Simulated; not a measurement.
How the TO phonon frequency at L of rock-salt MgSe moves with the method

No measured value is used here.

| level (code) | value (cm⁻¹) | cell (Å³/atom) |
|---|---|---|
| LDA | 194 | 19.59 |
| PBE | ? | 20.89 |
| r²SCAN | 184 | 20.48 |
| LC-ωPBE | 192 | 19.95 |
| r²SCANh | 185 | 20.39 |
| Hartree–Fock | ? | 21.63 |

Problem. What belongs in the gaps?

Solution. 
- PBE, value (cm⁻¹): 178
- Hartree–Fock, value (cm⁻¹): 160

Each level is taken at its own relaxed cell. Cutoffs and k meshes differ between the levels. The program's density-functional and Hartree–Fock values are scalar-relativistic unless marked +SOC, with PAW data made under PBE.
